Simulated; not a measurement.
Geometry (Å), basis def2-TZVP:
```xyz
5

C      0.00819     0.01326    -1.13371
Cl    -0.00477    -0.00773     0.66052
H      0.01747     1.04777    -1.46341
H      0.89975    -0.50397    -1.47518
H     -0.88523    -0.49203    -1.48794
```

Output of a run of the program:

```
Functional definition: PBE
integrals: 0.02 GiB planned
568 factors; their error is unknown
mean field: 0.16 GiB planned
mean field evaluation 1: about -13596.8195 eV, gradient 5.1e1 eV
mean field evaluation 2: about -13587.4389 eV, gradient 7.4e1 eV
mean field evaluation 4: about -13602.6827 eV, gradient 3.2e0 eV
mean field evaluation 8: about -13602.7054 eV, gradient 2.9e-2 eV
mean field evaluation 16: about -13602.6912 eV, gradient 6.0e-5 eV
mean field -13602.69116999 eV, -499.8896802621 hartree, gradient 6.0e-5 eV, S^2 0.000000; 0 other end points of the search recorded, 0 dependent functions left out
the calculation of the forces begins
reference -13602.69119842 eV, -499.8896813065 hartree; 13, 13 occupied and 73, 73 virtual orbitals, 568 factors
relax step   1: F+E_penalty+E_count = -13602.69116999 eV  Δ(F+E_penalty+E_count) = +0.000e0 eV  max|allowed force component| = 3.341e-1 eV/Å  Δτ_max = 0.0000 Å  (27 SCF iters, accepted)
these checks for a lower state are left out or cut short: starts, cluster_reference, orbital_swaps, neighbouring_geometries, increment
integrals: 0.02 GiB planned
568 factors; their error is unknown
mean field: 0.16 GiB planned
mean field -13602.69475320 eV, -499.8898119423 hartree, gradient 2.2e-5 eV, S^2 0.000000; 0 other end points of the search recorded, 0 dependent functions left out
the calculation of the forces begins
reference -13602.69478170 eV, -499.8898129896 hartree; 13, 13 occupied and 73, 73 virtual orbitals, 568 factors
relax step   2: F+E_penalty+E_count = -13602.69475320 eV  Δ(F+E_penalty+E_count) = -3.583e-3 eV  max|allowed force component| = 1.461e-1 eV/Å  Δτ_max = 0.0058 Å  (30 SCF iters, accepted)
these checks for a lower state are left out or cut short: starts, cluster_reference, orbital_swaps, neighbouring_geometries, increment
integrals: 0.02 GiB planned
568 factors; their error is unknown
mean field: 0.16 GiB planned
mean field evaluation 32: about -13602.6952 eV, gradient 2.2e-5 eV
mean field -13602.69518034 eV, -499.8898276396 hartree, gradient 2.2e-5 eV, S^2 0.000000; 0 other end points of the search recorded, 0 dependent functions left out
the calculation of the forces begins
reference -13602.69520888 eV, -499.8898286885 hartree; 13, 13 occupied and 73, 73 virtual orbitals, 568 factors
relax step   3: F+E_penalty+E_count = -13602.69518034 eV  Δ(F+E_penalty+E_count) = -4.271e-4 eV  max|allowed force component| = 3.852e-2 eV/Å  Δτ_max = 0.0021 Å  (31 SCF iters, accepted)
these checks for a lower state are left out or cut short: starts, cluster_reference, orbital_swaps, neighbouring_geometries, increment
integrals: 0.02 GiB planned
568 factors; their error is unknown
mean field: 0.16 GiB planned
mean field -13602.69521215 eV, -499.8898288085 hartree, gradient 2.2e-5 eV, S^2 0.000000; 0 other end points of the search recorded, 0 dependent functions left out
the calculation of the forces begins
reference -13602.69524070 eV, -499.8898298577 hartree; 13, 13 occupied and 73, 73 virtual orbitals, 568 factors
relax step   4: F+E_penalty+E_count = -13602.69521215 eV  Δ(F+E_penalty+E_count) = -3.181e-5 eV  max|allowed force component| = 5.365e-3 eV/Å  Δτ_max = 0.0013 Å  (30 SCF iters, accepted)
these checks for a lower state are left out or cut short: starts, cluster_reference, orbital_swaps, neighbouring_geometries, increment
integrals: 0.02 GiB planned
568 factors; their error is unknown
mean field: 0.16 GiB planned
mean field -13602.69521327 eV, -499.8898288497 hartree, gradient 2.2e-5 eV, S^2 0.000000; 0 other end points of the search recorded, 0 dependent functions left out
the calculation of the forces begins
reference -13602.69524182 eV, -499.8898298988 hartree; 13, 13 occupied and 73, 73 virtual orbitals, 568 factors
relax step   5: F+E_penalty+E_count = -13602.69521327 eV  Δ(F+E_penalty+E_count) = -1.119e-6 eV  max|allowed force component| = 8.599e-5 eV/Å  Δτ_max = 0.0003 Å  (31 SCF iters, accepted)
integrals: 0.02 GiB planned
568 factors; their error is unknown
mean field: 0.16 GiB planned
mean field evaluation 64: about -13602.7094 eV, gradient 2.9e-2 eV
mean field -13602.69521327 eV, -499.8898288497 hartree, gradient 2.2e-5 eV, S^2 0.000000; 1 other end points of the search recorded, 0 dependent functions left out
the calculation of the forces begins
reference -13602.69524182 eV, -499.8898298988 hartree; 13, 13 occupied and 73, 73 virtual orbitals, 568 factors
Total energy: -13602.69524182 eV, -499.8898298988 hartree
Atom 0 at     0.008161     0.013205    -1.129066 Å, force     0.000000     0.000000    -0.000004 eV/Å
Atom 1 at    -0.004777    -0.007729     0.660946 Å, force     0.000001     0.000001    -0.000086 eV/Å
Atom 2 at     0.017532     1.055120    -1.465008 Å, force    -0.000000     0.000022     0.000030 eV/Å
Atom 3 at     0.906086    -0.507655    -1.476870 Å, force     0.000020    -0.000012     0.000030 eV/Å
Atom 4 at    -0.891588    -0.495630    -1.489722 Å, force    -0.000021    -0.000012     0.000030 eV/Å
Dipole moment:     0.002814     0.004555    -0.389351 e Å
```

Task: Write an input that produces this run.

Result: One answer among several that fit: 
Input:
```yaml
crystal:
  periodic: [false, false, false]
  atoms:
    - {symbol: C, position_ang: [0.00819413, 0.01326082, -1.13371283]}
    - {symbol: Cl, position_ang: [-0.00477402, -0.00772595, 0.66051769]}
    - {symbol: H, position_ang: [0.01747178, 1.04777215, -1.46340501]}
    - {symbol: H, position_ang: [0.89974992, -0.50396843, -1.47517859]}
    - {symbol: H, position_ang: [-0.88522815, -0.49202752, -1.48794019]}
basis:
  gaussian:
    orbitals: def2-TZVP
hamiltonian:
  xc: {name: PBE}
relax: {f_tol: 0.003, max_steps: 100}
```
